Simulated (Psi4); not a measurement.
# HSE06/def2-SVPD run of NSF3 (thiazyl trifluoride)

Aim: the vertical singlet–triplet gap of NSF3 (thiazyl trifluoride) at HSE06/def2-SVPD, from 2 runs. 

The calculation is run with Psi4 1.11.

2 further runs of the same task are left out: 1 that didn't finish, 1 set aside as unsound or not needed.

**1. The structure to begin with**

NSF3: 5 atoms, total charge 0, spin state singlet. SMILES: `N#S(F)(F)F`. The shape is that of a PBE0-D4/def2-TZVP optimisation.

Bond lengths: N1–S2 1.409 Å, S2–F3 1.555 Å, S2–F4 1.555 Å, S2–F5 1.555 Å. Angles: N1–S2–F3 122.6°, N1–S2–F4 122.6°, N1–S2–F5 122.6°, F3–S2–F4 93.7°, F3–S2–F5 93.7°, F4–S2–F5 93.7°.

**2. A single-point energy at HSE06/def2-SVPD**

input.in reads:

```
memory 1.6 GB

molecule system {
  N     -0.349630    -0.004150     1.591380
  S     -0.047340    -0.000560     0.215490
  F      1.023370    -0.939300    -0.408980
  F     -1.108620    -0.317610    -0.875740
  F      0.482210     1.261610    -0.522150
  units angstrom
  symmetry c1
  no_reorient
  no_com
}

set globals {
  basis                def2-SVPD
  puream               true
  e_convergence        1e-09
  d_convergence        1e-08
  scf_type             pk
  dft_radial_points    99
  dft_spherical_points 590
}

E, wfn = energy("hse06", return_wfn=True)
oeprop(wfn, "QUADRUPOLE", "LOWDIN_CHARGES", "MULLIKEN_CHARGES", title="HSE06")
```

Launch:

```bash
$ psi4 -i input.in -o input.out -n 1
```

input.out:

```text
[...]
  Running in c1 symmetry.
[...]
  Nuclear repulsion =  284.226728899419868
[...]
  Multiplicity = 1
[...]
  Nalpha       = 25
  Nbeta        = 25
[...]
    Number of basis functions: 116
[...]
   @RKS iter   1:  -751.18164960645333    7.55863e-01   7.67401e-03 ADIIS/DIIS
[...]
   @RKS iter  12:  -751.51270077381400   -2.72848e-12   5.94948e-10 DIIS
[...]
    Orbital Energies [Eh]
    ---------------------
    Doubly Occupied:
       1A    -89.331971     2A    -24.868170     3A    -24.868088
       4A    -24.868087     5A    -14.418275     6A     -8.286132
       7A     -6.226324     8A     -6.226324     9A     -6.224991
      10A     -1.387916    11A     -1.293969    12A     -1.293968
      13A     -0.994490    14A     -0.760237    15A     -0.660815
      16A     -0.660815    17A     -0.575096    18A     -0.554852
      19A     -0.554850    20A     -0.506662    21A     -0.506662
      22A     -0.491422    23A     -0.409442    24A     -0.347922
      25A     -0.347921
[...]
  @RKS Final Energy:  -751.51270077381400
   => Energetics <=
    Nuclear Repulsion Energy =            284.2267288994198680
    One-Electron Energy =               -1603.1483248865545193
    Two-Electron Energy =                 616.2959528824610516
    DFT Exchange-Correlation Energy =     -48.8870576691404253
    Empirical Dispersion Energy =           0.0000000000000000
    VV10 Nonlocal Energy =                  0.0000000000000000
    Total Energy =                       -751.5127007738140037
[...]
 Multipole Moments:
 ------------------------------------------------------------------------------------
     Multipole            Electronic (a.u.)      Nuclear  (a.u.)        Total (a.u.)
 ------------------------------------------------------------------------------------
 L = 1.  Multiply by 2.5417464519 to convert [e a0] to [Debye]
 Dipole X            :         -0.5335439            0.6950224            0.1614785
 Dipole Y            :         -0.0061832            0.0081069            0.0019237
 Dipole Z            :          2.4290813           -3.1640251           -0.7349438
 Magnitude           :                                                    0.7524768
 L = 2.  Multiply by 1.3450342976 to convert [e a0^2] to [Debye ang]
 Quadrupole XX       :       -108.2125487           83.8171899          -24.3953587
 Quadrupole XY       :         -0.0147485            0.0126621           -0.0020864
[...]
  Mulliken Charges: (a.u.)
   Center  Symbol    Alpha    Beta     Spin     Total
       1     N     3.64418  3.64418  0.00000 -0.28836
       2     S     7.21045  7.21045  0.00000  1.57910
       3     F     4.71512  4.71512  0.00000 -0.43025
       4     F     4.71512  4.71512  0.00000 -0.43025
       5     F     4.71512  4.71512  0.00000 -0.43025
   Total alpha = 25.00000, Total beta = 25.00000, Total charge =  0.00000
  Lowdin Charges: (a.u.)
   Center  Symbol    Alpha    Beta     Spin     Total
       1     N     3.62790  3.62790  0.00000 -0.25581
[...]
```

Run time: 36 s. Hardware: 1 thread of Intel Xeon 6975P-C (Granite Rapids), shared host; peak memory 0.84 GiB.

**3. The triplet**

job.py reads:

```python
import psi4

psi4.set_memory('1600 MB')
psi4.set_num_threads(1)
psi4.core.set_output_file('output.dat', False)

mol = psi4.geometry("""
0 3
N     -0.66070494    -0.00784236     3.00727236
S     -0.08945963    -0.00105825     0.40721708
F      1.93388902    -1.77501975    -0.77286019
F     -2.09498818    -0.60019591    -1.65490876
F      0.91124483     2.38409738    -0.98672050
units bohr
symmetry c1
no_reorient
no_com
""")

psi4.set_options({
    'basis': 'def2-SVPD',
    'reference': 'uks',
    'puream': True,
    'e_convergence': 1e-09,
    'd_convergence': 1e-08,
    'scf_type': 'pk',
    'dft_radial_points': 99,
    'dft_spherical_points': 590,
    'maxiter': 100,
})

E, wfn = psi4.energy('hse06', return_wfn=True)
psi4.oeprop(wfn, 'QUADRUPOLE', 'WIBERG_LOWDIN_INDICES', 'MULLIKEN_CHARGES', title='HSE06')
print('E =', round(E, 9))
```

Launch:

```bash
$ python job.py
```

output.dat (excerpt; [...] marks lines left out):

```text
[...]
  Running in c1 symmetry.
[...]
  Nuclear repulsion =  284.226728961951039
[...]
  Multiplicity = 3
[...]
  Nalpha       = 26
  Nbeta        = 24
[...]
    Number of basis functions: 116
[...]
   @UKS iter   1:  -751.13162479760990    8.05888e-01   5.61920e-03 ADIIS/DIIS
[...]
   @UKS iter  53:  -751.29703690649831    6.93490e-12   6.61184e-09 DIIS
[...]
   @S^2 Observed:                2.004628090E+00
[...]
  @UKS Final Energy:  -751.29703690649831
   => Energetics <=
    Nuclear Repulsion Energy =            284.2267289619510393
    One-Electron Energy =               -1603.3496660149100990
    Two-Electron Energy =                 616.7590106189522885
    DFT Exchange-Correlation Energy =     -48.9331104724915278
    Empirical Dispersion Energy =           0.0000000000000000
    VV10 Nonlocal Energy =                  0.0000000000000000
    Total Energy =                       -751.2970369064983061
[...]
 Multipole Moments:
 ------------------------------------------------------------------------------------
     Multipole            Electronic (a.u.)      Nuclear  (a.u.)        Total (a.u.)
 ------------------------------------------------------------------------------------
 L = 1.  Multiply by 2.5417464519 to convert [e a0] to [Debye]
 Dipole X            :         -0.7145206            0.6950224           -0.0194983
 Dipole Y            :         -0.0548549            0.0081070           -0.0467479
 Dipole Z            :          3.1926711           -3.1640252            0.0286458
 Magnitude           :                                                    0.0581905
 L = 2.  Multiply by 1.3450342976 to convert [e a0^2] to [Debye ang]
 Quadrupole XX       :       -108.9067614           83.8171897          -25.0895716
 Quadrupole XY       :         -0.3210672            0.0126620           -0.3084052
[...]
  Mulliken Charges: (a.u.)
   Center  Symbol    Alpha    Beta     Spin     Total
       1     N     4.01843  3.15003  0.86840 -0.16845
       2     S     7.92296  6.88582  1.03713  1.19122
       3     F     4.68938  4.64338  0.04599 -0.33276
       4     F     4.68929  4.64371  0.04557 -0.33300
       5     F     4.67995  4.67705  0.00290 -0.35700
   Total alpha = 26.00000, Total beta = 24.00000, Total charge =  0.00000
  Wiberg Bond Indices using Orthogonal Lowdin Orbitals:
  Total Bond Index:
[...]
```

Standard output:

```text
E = -751.297036906
```

Run time: 3.1 min. Hardware: 1 thread of Intel Xeon 6975P-C (Granite Rapids), shared host; peak memory 0.83 GiB.

**4. Results**

Level: HSE06/def2-SVPD.

```
                                        quantity          value
                           singlet: total energy  -751.51270 Eh
                          singlet: dipole moment         1.91 D
                            singlet: HOMO energy       -9.47 eV
                            singlet: LUMO energy       -1.88 eV
                          singlet: HOMO–LUMO gap        7.59 eV
                           triplet: total energy  -751.29704 Eh
                          triplet: dipole moment         0.15 D
     triplet: HOMO energy (highest over α and β)       -3.70 eV
                                   triplet: ⟨S²⟩          2.005
vertical energy of the triplet above the singlet       5.869 eV
```

What this shows: At this shape the triplet lies 5.87 eV (566 kJ/mol) above the singlet.
